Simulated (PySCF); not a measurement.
# Basis-set dependence of population analyses: `C#C/C=C/C=S`

Compound: C5H4S.
Geometry (PBE0-D3(BJ)/def2-SVP, Å), atoms numbered from 1 in this order:
```xyz
10
C5H4S angstrom
C      2.8660   -0.3537    0.0064
C      1.6590   -0.4928   -0.0175
C      0.2587   -0.6781   -0.0522
C     -0.6479    0.2788    0.2719
C     -2.0644    0.0271    0.2183
S     -3.2176    1.1111    0.5979
H      3.9328   -0.2244    0.0293
H     -0.1007   -1.6676   -0.3628
H     -0.3204    1.2742    0.5859
H     -2.3464   -0.9893   -0.1055
```

PBE0 throughout (PySCF), one geometry, spherical d and f functions. One conformer (not necessarily the lowest) at the PBE0-D3(BJ)/def2-SVP geometry, without solvent, vibrations or thermal averaging. The first 7 of 10 kinds of atom are listed.

Mulliken charges (e):

| basis | functions | C1 | C2 | C3 | C4 | C5 | S6 | H7 |
| --- | --- | --- | --- | --- | --- | --- | --- | --- |
| STO-3G | 38 | -0.120 | -0.037 | -0.083 | -0.074 | -0.189 | +0.096 | +0.127 |
| 6-31G | 66 | -0.426 | +0.036 | -0.107 | -0.065 | -0.448 | +0.068 | +0.303 |
| pcSseg-0 | 66 | -0.260 | -0.119 | -0.150 | -0.145 | -0.583 | +0.161 | +0.295 |
| 6-31G* | 96 | -0.481 | +0.288 | -0.257 | -0.101 | -0.263 | -0.079 | +0.260 |
| def2-SVP | 108 | -0.348 | +0.304 | -0.068 | +0.031 | -0.090 | -0.098 | +0.063 |
| cc-pVDZ | 108 | -0.417 | +0.483 | -0.124 | +0.054 | -0.062 | -0.109 | +0.023 |
| pcSseg-1 | 129 | -0.328 | +0.319 | -0.201 | -0.045 | -0.216 | -0.049 | +0.080 |
| aug-cc-pVDZ | 178 | +0.693 | -0.134 | +0.498 | +1.517 | -0.104 | -0.182 | -0.576 |
| 6-311+G(2d,p) | 194 | -0.384 | +0.414 | -0.317 | -0.030 | +0.186 | -0.458 | +0.170 |
| def2-TZVP | 216 | -0.069 | -0.003 | -0.267 | -0.028 | -0.067 | -0.181 | +0.193 |
| cc-pVTZ | 240 | -0.203 | +0.065 | -0.112 | -0.058 | -0.098 | -0.159 | +0.158 |
| IGLO-III | 259 | -0.111 | -0.083 | -0.069 | -0.032 | -0.255 | +0.064 | +0.160 |

IAO charges (e):

```
        basis  functions      C1      C2      C3      C4      C5      S6      H7
       STO-3G         38  -0.142  -0.038  -0.141  -0.136  -0.269  +0.148  +0.166
        6-31G         66  -0.187  -0.024  -0.118  -0.127  -0.197  -0.066  +0.212
     pcSseg-0         66  -0.178  -0.026  -0.119  -0.125  -0.209  -0.040  +0.203
       6-31G*         96  -0.182  -0.025  -0.116  -0.124  -0.192  -0.057  +0.208
     def2-SVP        108  -0.188  -0.022  -0.120  -0.122  -0.195  -0.032  +0.203
      cc-pVDZ        108  -0.193  -0.023  -0.121  -0.125  -0.195  -0.044  +0.210
     pcSseg-1        129  -0.195  -0.025  -0.119  -0.124  -0.199  -0.042  +0.211
  aug-cc-pVDZ        178  -0.201  -0.022  -0.122  -0.127  -0.192  -0.055  +0.215
6-311+G(2d,p)        194  -0.202  -0.022  -0.123  -0.126  -0.199  -0.046  +0.215
    def2-TZVP        216  -0.202  -0.022  -0.123  -0.126  -0.202  -0.041  +0.215
      cc-pVTZ        240  -0.202  -0.022  -0.123  -0.127  -0.199  -0.045  +0.215
     IGLO-III        259  -0.204  -0.022  -0.126  -0.127  -0.204  -0.036  +0.215
```

Hirshfeld charges (e):

```
        basis  functions      C1      C2      C3      C4      C5      S6      H7
       STO-3G         38  -0.079  -0.053  +0.007  -0.017  -0.008  -0.021  +0.083
        6-31G         66  -0.082  -0.040  +0.006  -0.027  -0.006  -0.140  +0.110
     pcSseg-0         66  -0.077  -0.041  +0.005  -0.030  -0.011  -0.105  +0.105
       6-31G*         96  -0.083  -0.041  +0.004  -0.025  +0.001  -0.149  +0.110
     def2-SVP        108  -0.082  -0.037  -0.004  -0.032  -0.012  -0.104  +0.103
      cc-pVDZ        108  -0.082  -0.039  -0.001  -0.029  -0.009  -0.116  +0.106
     pcSseg-1        129  -0.079  -0.037  -0.004  -0.033  -0.013  -0.108  +0.105
  aug-cc-pVDZ        178  -0.079  -0.038  -0.009  -0.039  -0.023  -0.103  +0.105
6-311+G(2d,p)        194  -0.079  -0.042  -0.008  -0.038  -0.023  -0.103  +0.105
    def2-TZVP        216  -0.081  -0.039  -0.007  -0.036  -0.019  -0.107  +0.105
      cc-pVTZ        240  -0.082  -0.038  -0.006  -0.034  -0.018  -0.111  +0.105
     IGLO-III        259  -0.081  -0.039  -0.010  -0.041  -0.024  -0.089  +0.105
```

ESP-fitted charges (e):

| basis | functions | C1 | C2 | C3 | C4 | C5 | S6 | H7 |
| --- | --- | --- | --- | --- | --- | --- | --- | --- |
| STO-3G | 38 | -0.303 | +0.105 | -0.247 | +0.034 | +0.090 | -0.106 | +0.218 |
| 6-31G | 66 | -0.430 | +0.181 | -0.301 | +0.092 | -0.007 | -0.243 | +0.313 |
| pcSseg-0 | 66 | -0.424 | +0.159 | -0.316 | +0.058 | -0.003 | -0.224 | +0.320 |
| 6-31G* | 96 | -0.401 | +0.116 | -0.246 | +0.134 | -0.113 | -0.192 | +0.311 |
| def2-SVP | 108 | -0.392 | +0.096 | -0.225 | +0.115 | -0.104 | -0.163 | +0.303 |
| cc-pVDZ | 108 | -0.389 | +0.086 | -0.217 | +0.131 | -0.135 | -0.161 | +0.305 |
| pcSseg-1 | 129 | -0.413 | +0.107 | -0.257 | +0.150 | -0.155 | -0.162 | +0.320 |
| aug-cc-pVDZ | 178 | -0.443 | +0.141 | -0.261 | +0.172 | -0.167 | -0.168 | +0.324 |
| 6-311+G(2d,p) | 194 | -0.448 | +0.136 | -0.262 | +0.176 | -0.182 | -0.157 | +0.329 |
| def2-TZVP | 216 | -0.446 | +0.136 | -0.258 | +0.167 | -0.167 | -0.159 | +0.327 |
| cc-pVTZ | 240 | -0.435 | +0.125 | -0.243 | +0.156 | -0.154 | -0.164 | +0.323 |
| IGLO-III | 259 | -0.427 | +0.106 | -0.234 | +0.195 | -0.227 | -0.128 | +0.320 |

Q: Which scheme is steadiest as the basis changes?

A: Largest range over the bases for any column: Hirshfeld 0.13 e, IAO 0.21 e, ESP-fitted 0.32 e, Mulliken 1.66 e. Hirshfeld charges move least and Mulliken charges most, counted in e. Without the minimal STO-3G basis the ranges are Hirshfeld 0.06, IAO 0.03, ESP-fitted 0.22, Mulliken 1.66 e.

Q: How much do the charges still move between the two largest bases, cc-pVTZ and IGLO-III?

A: At most, over all atoms: Mulliken 0.223 e, IAO 0.009 e, Hirshfeld 0.021 e, ESP-fitted 0.073 e.

Q: What do the same runs give for the total energy, the frontier levels and the dipole moment?

A: 
```tsv
basis	energy (Eh)	HOMO (eV)	LUMO (eV)	μ (D)
STO-3G	-583.8727	-3.20	0.05	1.03
6-31G	-590.5566	-6.48	-2.96	3.74
pcSseg-0	-589.7617	-6.61	-3.17	3.43
6-31G*	-590.6193	-6.43	-2.93	3.50
def2-SVP	-590.3781	-6.43	-3.02	2.93
cc-pVDZ	-590.6585	-6.44	-3.00	3.09
pcSseg-1	-590.6023	-6.62	-3.17	3.13
aug-cc-pVDZ	-590.6689	-6.61	-3.17	3.21
6-311+G(2d,p)	-590.7054	-6.62	-3.17	3.14
def2-TZVP	-590.7233	-6.58	-3.13	3.07
cc-pVTZ	-590.7237	-6.58	-3.11	3.12
IGLO-III	-590.7234	-6.55	-3.10	2.87
```

The dipole is fixed by the density alone, so its range of 2.71 D shows that the density itself changes with the basis, not only its division among atoms.

Timing: 12 timed runs behind this (inputs of 10 atoms) took 2.6 to 22 s of wall time each (median 9.8 s), on one thread (processor not recorded). Of these: PBE0/STO-3G NMR shielding, 2.6 s; PBE0/6-31G NMR shielding, 4.8 s; PBE0/6-31G* NMR shielding, 6.7 s; PBE0/pcSseg-1 NMR shielding, 13 s; PBE0/cc-pVTZ NMR shielding, 19 s; PBE0/def2-TZVP NMR shielding, 22 s. Each time covers all that its run computed.
